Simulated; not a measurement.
HB–BH, singlet along the distance B1-H3

Starting geometry (PBE0/def2-TZVP stationary point for this spin, not checked as a minimum):

```xyz
4

B     0.0000    0.0000    0.7625
B     0.0000    0.0000   -0.7625
H     0.0000    0.0000    1.9383
H     0.0000    0.0000   -1.9383
```

From there H3 moves along the line of the two atoms named below, all else staying in place; atoms are numbered as listed. Energies are in kcal/mol, counted from the starting geometry at the same level.

Basis 6-31G. Correlated methods freeze the noble-gas cores. R marks a restricted (for open shells ROHF) determinant. Active spaces: valence = (8e, 10o) chosen from the atoms' valence shells.

The determinant fills πx and πy unequally, so it is a mixture of Σ and Δ, which weighs on every level built on one determinant. Runs in a small pair space aren't shown, since their orbitals change along the scan.

Full CI is exact within this basis and frozen core; it isn't the basis-set limit.

```
distance B1-H3 (Å)  full CI  unpaired electrons (full CI)  error RCCSD  error CISDTQ  error CASSCF (valence space)  error NEVPT2 (valence space)  error NEVPT4(SD) (valence space)  error MRCISD+Q (valence space)
             0.927     32.6                          2.02         -0.1          -0.1                           0.3                           0.3                               0.1                             0.0
             1.082      4.0                          2.02         -0.1          -0.1                           0.2                           0.1                               0.0                             0.0
             1.176      0.0                          2.03          0.0           0.0                           0.0                           0.0                               0.0                             0.0
             1.312      3.6                          2.03          0.1           0.1                          -0.4                          -0.2                               0.0                             0.0
             1.399      9.1                          2.03          0.2           0.2                          -0.6                          -0.3                              -0.1                             0.0
             1.660     31.3                          2.06          0.5           0.5                          -1.2                          -0.5                              -0.1                             0.0
             1.898     51.6                          2.13          0.9           0.9                          -1.5                          -0.5                              -0.1                             0.0
             2.181     71.3                          2.33          1.6           1.5                          -1.7                          -0.5                              -0.1                             0.0
             2.585     88.8                          2.91         2.8*           2.4                          -1.8                          -0.4                              -0.1                             0.0
             3.166     98.5                          3.69         4.2*           3.4                          -1.9                          -0.4                              -0.1                             0.0
             3.920    100.9                          3.99         4.9*           3.9                          -2.0                          -0.4                              -0.1                             0.0
```

An asterisk marks runs whose energy the program itself flagged as in doubt.

Unpaired electrons are Σ n²(2−n)² over natural occupations. Errors are those of relative energies. In total energy the starting point itself misses full CI by: RCCSD 5.0, CISDTQ 0.9, CASSCF (valence space) 18.3, NEVPT2 (valence space) 5.5, NEVPT4(SD) (valence space) 0.9, MRCISD+Q (valence space) 0.1 kcal/mol.

Spread of the error over the points with a reference, to 3.920 Å (largest less smallest): MRCISD+Q (valence space) 0.0, NEVPT4(SD) (valence space) 0.2, NEVPT2 (valence space) 0.8, CASSCF (valence space) 2.3, CISDTQ 4.0, RCCSD 5.0 kcal/mol.

Going outwards, the relative energy of RCCSD first misses by more than 1.0 kcal/mol at 2.181 Å.

Going outwards, the relative energy of CISDTQ first misses by more than 1.0 kcal/mol at 2.181 Å.

Going outwards, the relative energy of CASSCF (valence space) first misses by more than 1.0 kcal/mol at 1.660 Å.

CISDTQ is cut at a fixed excitation level from one determinant, and lies 3.9 kcal/mol too high at 3.920 Å. MRCISD+Q (valence space) stays parallel to the reference within 0.0 kcal/mol over the points shown.

Time and hardware: 272 timed runs behind this (inputs of 4 atoms) took 0.18 to 57 s of wall time each (median 2.3 s), on one thread of Arm Neoverse V1. For example: PBE0/6-31G (22 runs), 0.27 to 4.2 s each; PBE/6-31G (11 runs), 1.9 to 7 s each. Launch command: `dft run in.yaml --threads 1 --pin off --events-out ev --progress --plain --max-ram 2393MiB`. This isn't a like-for-like benchmark. The hosts were shared with other jobs. The program was a development build.
